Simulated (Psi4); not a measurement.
Pair of molecules: C2H2 (SMILES C#C) (first 4 atoms) with C2H2 (SMILES C#C); geometry from B3LYP-D3(BJ)/def2-TZVP, rigid monomers moved along the line of their centres of mass till C2···H7 is 4.89 Å.
(charge 0, multiplicity 1):
| atom | x (Å) | y (Å) | z (Å) |
|---|---|---|---|
| C | 0.7375 | -0.1307 | -0.6673 |
| C | -0.4347 | 0.0978 | -0.7500 |
| H | 1.7786 | -0.3337 | -0.5954 |
| H | -1.4755 | 0.3007 | -0.8253 |
| C | -0.2625 | 0.0271 | 5.1931 |
| C | -0.3475 | 0.0357 | 6.3876 |
| H | -0.1872 | 0.0194 | 4.1306 |
| H | -0.4228 | 0.0430 | 7.4475 |

Calculation: SAPT0/jun-cc-pV(D+d)Z in Psi4 1.11.

### Question
Which attractive term is largest, and how does the interaction split up?

### Answer
electrostatics -8.9, exchange 0.1, induction -0.2, dispersion -2.0, total -11.1 meV; the largest attraction is electrostatics.
